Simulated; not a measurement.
A run for the program: R-CCSD(T)/cc-pV(D+d)Z on CH6Si (SMILES C[SiH3]), a point of a bond scan (R = 1.876 Å). Files ending in .json are basis or fitting sets from the Basis Set Exchange.

Input:
```yaml
crystal:
  periodic: [false, false, false]
  atoms:
    - {symbol: C, position_ang: [-1.23648686, -0.11630014, 0.01880170]}
    - {symbol: Si, position_ang: [0.63118902, 0.05936769, -0.00959770]}
    - {symbol: H, position_ang: [-1.68363263, 0.59555750, 0.71505463]}
    - {symbol: H, position_ang: [-1.52801724, -1.12125862, 0.32947400]}
    - {symbol: H, position_ang: [-1.65959714, 0.06752666, -0.97045772]}
    - {symbol: H, position_ang: [1.02085001, 1.42678471, -0.43242027]}
    - {symbol: H, position_ang: [1.23269627, -0.91039468, -0.95732862]}
    - {symbol: H, position_ang: [1.19997567, -0.19156242, 1.33723554]}
basis:
  gaussian:
    orbitals: cc-pV_D+d_Z.json
    pivot_positions_ang: [[-1.23648686, -0.11630014, 0.01880170], [0.63118902, 0.05936769, -0.00959770], [-1.68363263, 0.59555750, 0.71505463], [-1.52801724, -1.12125862, 0.32947400], [-1.65959714, 0.06752666, -0.97045772], [1.02085001, 1.42678471, -0.43242027], [1.23269627, -0.91039468, -0.95732862], [1.19997567, -0.19156242, 1.33723554]]
magnetization: {spin_polarized: false}
correlation: {method: ccsd_t, electrons: outside_noble_gas}
scf: {lower_state_search: off}
output: {orbitals: {seedname: ./end}}
```

Program output:

```
WARN dft: RAYON_NUM_THREADS=2 ignored (pool sized by the plan → 2); use --threads N
Functional definition: HF
these checks for a lower state are left out or cut short: stability, starts, cluster_reference, orbital_swaps, neighbouring_geometries, increment
integrals: 0.04 GiB planned
738 factors; integrals over basis functions are off by at most 3.0e-4 eV
mean field: 0.11 GiB planned
mean field evaluation 1: about -8986.5282 eV, gradient 2.1e1 eV
mean field evaluation 2: about -8986.5283 eV, gradient 2.1e1 eV
mean field evaluation 4: about -8987.8786 eV, gradient 2.1e0 eV
mean field evaluation 8: about -8987.8975 eV, gradient 2.3e-4 eV
mean field -8987.89753199 eV, -330.2991420847 hartree, gradient 8.5e-7 eV, S^2 0.000000; 0 other end points of the search recorded, 0 dependent functions left out
6 core orbitals not correlated
reference -8987.89753199 eV, -330.2991420847 hartree; 7, 7 occupied and 54, 54 virtual orbitals, 738 factors
second order -7.03855222 eV of doubles, -0.00000000 eV of singles
coupled cluster: 0.15 GiB planned
cycle   1  -7.90075337 eV  change   -8.6e-1 eV  update   6.3e-2
cycle   2  -8.19644873 eV  change   -3.0e-1 eV  update   2.0e-2
cycle   3  -8.21261204 eV  change   -1.6e-2 eV  update   4.8e-3
cycle   4  -8.21188955 eV  change    7.2e-4 eV  update   1.6e-3
cycle   5  -8.21163948 eV  change    2.5e-4 eV  update   4.1e-4
cycle   6  -8.21157823 eV  change    6.1e-5 eV  update   1.1e-4
cycle   7  -8.21157598 eV  change    2.3e-6 eV  update   2.9e-5
cycle   8  -8.21157579 eV  change    1.8e-7 eV  update   7.5e-6
perturbative correction -0.19102991 eV, -0.0070202199 hartree
Total energy: -8996.30013769 eV, -330.6079321490 hartree
Checks for a lower state left out: stability, starts, cluster_reference, orbital_swaps, neighbouring_geometries, increment
```

The calculation finished and met its thresholds.

Cost: around 1.1 core-seconds (rough).
